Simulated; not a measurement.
The volume per atom in a series of structures.

Cell A: GaN (wurtzite, P6₃mc), 4 atoms in the cell, k-point mesh 12×12×8 on the run's own vectors.
```
GaN
1.0
    3.21864     0.00000     0.00000
   -1.60932     2.78742     0.00000
    0.00000     0.00000     5.24349
Ga N
2 2
Direct
  0.66667   0.33333   0.49912
  0.33333   0.66667   0.99912
  0.66667   0.33333   0.87588
  0.33333   0.66667   0.37588
```

Cell B: GaN (Pm-3n), 12 atoms in the cell; this is a structure built by hand that this text hasn't matched to a measured one, k-point mesh 6×6×6 on the run's own vectors.
```xyz
12
Lattice="5.5721 0.0000 0.0000 0.0000 5.5721 0.0000 0.0000 0.0000 5.5721" Properties=species:S:1:pos:R:3 pbc="T T T"
Ga     1.3930     0.0000     2.7861
Ga     2.7861     1.3930     0.0000
Ga     2.7861     4.1791     0.0000
Ga     4.1791     0.0000     2.7861
Ga     0.0000     2.7861     4.1791
Ga     0.0000     2.7861     1.3930
N      1.3930     2.7861     0.0000
N      0.0000     1.3930     2.7861
N      0.0000     4.1791     2.7861
N      4.1791     2.7861     0.0000
N      2.7861     0.0000     4.1791
N      2.7861     0.0000     1.3930
```

Plane-wave PAW calculations with the program, its PAW set soft_1. Each column's cells are at rest at that level. Cells are local rest points, mostly with their start's symmetry. The meshes named are those of the closing points.

Values (Å³):

```tsv
system	PBE	r2SCAN (own geometry)
A	11.76	11.37
B	14.42	13.94
```

With PBE the value of B exceeds that of A by 2.66 Å³. With r2SCAN (own geometry) the value of B exceeds that of A by 2.57 Å³.
